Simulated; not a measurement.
Bond length: HF/STO-3G against CCSD(T) for 9 species with O–H bonds (Å; each level at its own relaxed geometries; where no basis is named, def2-TZVP; correlated levels with the program's default frozen cores; DFT functionals carry a dispersion term only where D3 is named; B3LYP without a tag has the VWN-RPA local term).

```
species                          quantity  HF/STO-3G  B3LYP/6-31G*    MP2  CCSD(T)  HF/STO-3G − CCSD(T)
--------------------------  -------------  ---------  ------------  -----  -------  -------------------
hydrogen peroxide, singlet  mean O–H bond      1.001         0.974  0.969    0.969               +0.033
[GeHO]+, singlet            mean O–H bond      0.967         0.972  0.970    0.968               -0.001
Li(OH), singlet             mean O–H bond      0.971         0.958  0.953    0.952               +0.019
water, singlet              mean O–H bond      0.989         0.969  0.962    0.963               +0.026
[HOSi]+, singlet            mean O–H bond      0.968         0.971  0.969    0.967               +0.001
[H3OSi]+, singlet           mean O–H bond      0.983         0.975  0.971    0.970               +0.013
[BH(OH)]+, singlet          mean O–H bond      0.979         0.973  0.971    0.969               +0.010
[CH3O]+, singlet            mean O–H bond      1.003         0.989  0.986    0.985               +0.017
hydronium, singlet          mean O–H bond      0.990         0.988  0.981    0.981               +0.009
```

Over these rows HF/STO-3G lies above CCSD(T) in 8 and below it in 1. Mean signed difference +0.014 Å (median +0.013), mean absolute 0.014 Å. Range: -0.001 ([GeHO]+, singlet) to +0.033 (hydrogen peroxide, singlet); nearest: [GeHO]+, singlet; [HOSi]+, singlet.

CCSD(T) is a level with limits of its own, so these are differences from it and not errors. Atoms up to krypton are treated without relativity. How the rows were picked: each rests on the lowest structure that CCSD(T) found for a species, here main-group singlets alone whose bonds of this kind lie within 0.06 Å of each other, and only if it has the bonds drawn (isomer and cluster sets apart). 15 such values of this class stand on points that pass the checks (modes over 15 cm⁻¹, clear bonding, no singlet with degenerate open orbitals and, where defined, T1 under 0.022 for singlets or 0.03 for open shells and <S²> within 0.1 of the pure value); d metals and atoms beyond krypton are not taken. For 9 of them HF/STO-3G reaches like points (same bonds, angles within 12°, torsions within 30°, angle sums at three-coordinate atoms within 8°) that pass too; the other 6 are left out, so the spread may be understated. All of them are shown. Differences are taken before rounding.
